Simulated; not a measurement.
Equilibrium lattice constant a (Å) of 26 elemental solids other than molecular ones, computed with LDA (plane waves, PAW) and with PBEsol (PAW). The set holds measured phases with no doubt noted on the run or the magnetic state but for the caveats below. 192 more of the class have both values but aren't in it, for one of these reasons: built or high-temperature cells, doubts on the run or the magnetic state, unlike cells, values of zero, layered or molecular crystals, cells that aren't cubic. Solids without a value at one level (not run, failed, or a magnetic order lost), or held back for tests, aren't counted.

All rows, in order of the shift (worked out from unrounded values):

```csv
solid,LDA,PBEsol,shift (%)
fcc Ir,3.811,3.830,+0.51
bcc Mo,3.111,3.130,+0.58
bcc W,3.135,3.154,+0.61
fcc Pt,3.894,3.918,+0.62
fcc Rh,3.754,3.780,+0.70
bcc Nb,3.247,3.271,+0.75
fcc Al,3.982,4.014,+0.79
bcc Ta,3.253,3.281,+0.85
fcc Au,4.047,4.083,+0.87
fcc Pd,3.840,3.876,+0.94
diamond-structure Ge,5.621,5.675,+0.96
grey tin (α-Sn),6.472,6.539,+1.03
fcc Pb,4.880,4.933,+1.10
bcc V,2.926,2.959,+1.11
fcc Ni,3.423,3.463,+1.16
fcc Cu,3.518,3.563,+1.29
fcc Ag,4.001,4.054,+1.32
bcc Fe,2.750,2.788,+1.35
bcc Li,3.363,3.434,+2.11
fcc Ca,5.337,5.455,+2.21
fcc Sr,5.793,5.922,+2.23
bcc Ba,4.757,4.881,+2.60
bcc Na,4.053,4.171,+2.91
bcc K,5.044,5.215,+3.40
bcc Rb,5.376,5.569,+3.59
bcc Cs,5.766,6.012,+4.26
```

The shift from LDA to PBEsol has a median of +1.11 %, and eight in ten lie between +0.62 % and +3.15 %; PBEsol is the larger in 26 of 26.

The program's runs of these crystals have no spin polarisation, but for bcc Fe, fcc Ni.

Density-functional runs with spin start from parallel moments for bcc Fe, parallel moments for fcc Ni.

Spin–orbit coupling is left out, also for the solids with elements from indium on (bcc Ta, fcc Pt, bcc Ba, grey tin (α-Sn), bcc W, fcc Ir, bcc Cs, fcc Pb, fcc Au); its size isn't shown.

Caveats: the gap of the solid is closed in this run (diamond-structure Ge). The program's density-functional and Hartree–Fock values are scalar-relativistic unless marked +SOC, with PAW data made under PBE.
